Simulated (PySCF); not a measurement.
# BSiH3 (SMILES B[SiH]) at UPBE/STO-3G

Aim: the energy change on altering one bond length of BSiH3 at UPBE/STO-3G, from 2 runs. 

The results are computed with PySCF 2.14.0.

8 further runs of the same task are left out: 8 set aside as unsound or not needed.

### 1 The structure to begin with

The species is BSiH3 (5 atoms), meant as a triplet with charge 0. SMILES: `B[SiH]`. Geometry: relaxed at GFN2-xTB.

Bond lengths: B1–Si2 1.878 Å, B1–H3 1.179 Å, B1–H4 1.176 Å, Si2–H5 1.476 Å. Angles: B1–Si2–H5 134.9°, Si2–B1–H3 120.6°, Si2–B1–H4 121.0°, H3–B1–H4 118.4°.

### 2 The energy at UPBE/STO-3G

The input, input.py:

```python
from pyscf import gto, dft

mol = gto.Mole()
mol.atom = '''
B   -0.206730  -0.708170   0.126670
Si   0.760780   0.829450  -0.350440
H   -1.303690  -0.620750   0.549520
H    0.263590  -1.779740   0.010050
H    0.486040   2.279200  -0.335800
'''
mol.spin = 2
mol.max_memory = 1860
mol.verbose = 4
mol.charge = 0
mol.basis = 'sto-3g'
mol.build()

myscf = dft.UKS(mol, xc='pbe')
myscf.conv_tol = 1e-10
myscf.grids.level = 5
myscf.kernel()
if not myscf.converged:
    myscf = myscf.newton().run(myscf.mo_coeff, myscf.mo_occ)

energy = myscf.e_tot
print('E = %.10f Eh' % energy)
```

Run with:

```
$ OMP_NUM_THREADS=1 python input.py
```

Standard output:

```text
PySCF version 2.14.0

[INPUT] num. atoms = 5
[INPUT] num. electrons = 22
[INPUT] charge = 0
[INPUT] spin (= nelec alpha-beta = 2S) = 2
[INPUT] symmetry False subgroup None
[INPUT] Mole.unit = angstrom
[INPUT] Symbol           X                Y                Z      unit          X                Y                Z       unit  Magmom
[INPUT]  1 B     -0.206730000000  -0.708170000000   0.126670000000 AA   -0.390663081731  -1.338247349633   0.239371608199 Bohr   0.0
[INPUT]  2 Si     0.760780000000   0.829450000000  -0.350440000000 AA    1.437665841047   1.567433334020  -0.662235623093 Bohr   0.0
[INPUT]  3 H     -1.303690000000  -0.620750000000   0.549520000000 AA   -2.463617051334  -1.173047491824   1.038442299971 Bohr   0.0
[INPUT]  4 H      0.263590000000  -1.779740000000   0.010050000000 AA    0.498112909174  -3.363221172933   0.018991747552 Bohr   0.0
[INPUT]  5 H      0.486040000000   2.279200000000  -0.335800000000 AA    0.918482485584   4.307063783109  -0.634570032629 Bohr   0.0

nuclear repulsion = 36.1605377382727
number of shells = 11
number of NR pGTOs = 51
number of NR cGTOs = 17
basis = sto-3g
ecp = {}

[... 37 lines left out ...]
WARN: HOMO -0.117380577273525 >= LUMO -0.147091768292749
[... 38 lines left out ...]
converged SCF energy = -312.112259260042  <S^2> = 2.0012569  2S+1 = 3.0008378
E = -312.1122592600 Eh
```

Wall time 3.6 s (1 thread of Arm Neoverse V1, shared host); peak memory 0.19 GiB.

### 3 The distorted shape, same level

The input, geometry.xyz:

```xyz
5

B     -0.582999     0.149116     0.219969
Si     0.384511     1.686736    -0.257141
H     -1.679959     0.236536     0.642819
H      0.263590    -1.779740     0.010050
H      0.109771     3.136486    -0.242501
```

The input, calc.py:

```python
from pyscf import gto, dft

mol = gto.M(
    atom='geometry.xyz',
    spin=2,
    basis='sto-3g',
    verbose=3,
    max_memory=1860,
)

mf = dft.UKS(mol, xc='pbe')
mf.grids.level = 5
mf.conv_tol = 1e-10
mf.kernel()
if not mf.converged:
    mf = mf.newton().run(mf.mo_coeff, mf.mo_occ)

energy = mf.e_tot
print('E = %.10f Eh' % energy)
```

Run with:

```
$ OMP_NUM_THREADS=1 python calc.py
```

Standard output:

```text
WARN: HOMO -0.117339288809337 >= LUMO -0.139105393404682

converged SCF energy = -311.957439059366  <S^2> = 2.0267885  2S+1 = 3.0178062
E = -311.9574390594 Eh
```

It took 4.5 s on 1 thread of Arm Neoverse V1, shared host; peak memory 0.2 GiB.

### 4 Summary of results

At UPBE/STO-3G:

```
                                                         quantity          value
                                        first shape: total energy  -312.11226 Eh
                                       first shape: dipole moment         1.94 D
                  first shape: HOMO energy (highest over α and β)       -2.17 eV
                   first shape: LUMO energy (lowest over α and β)       -0.60 eV
                                                first shape: ⟨S²⟩          2.001
                                    distorted shape: total energy  -311.95744 Eh
                                   distorted shape: dipole moment         2.59 D
              distorted shape: HOMO energy (highest over α and β)       -2.34 eV
               distorted shape: LUMO energy (lowest over α and β)       -0.81 eV
                                            distorted shape: ⟨S²⟩          2.027
energy change with the B1–H4 bond stretched from 1.176 to 2.117 Å       4.213 eV
```

What this shows: With the B1–H4 bond stretched from 1.176 to 2.117 Å the energy rises by 4.21 eV (406 kJ/mol). The first shape isn't relaxed at this level, so the change isn't measured from a minimum. The minimal basis adds a large error of its own. Mulliken charges (first shape) run from -0.13 on B1 to +0.33 on Si2.
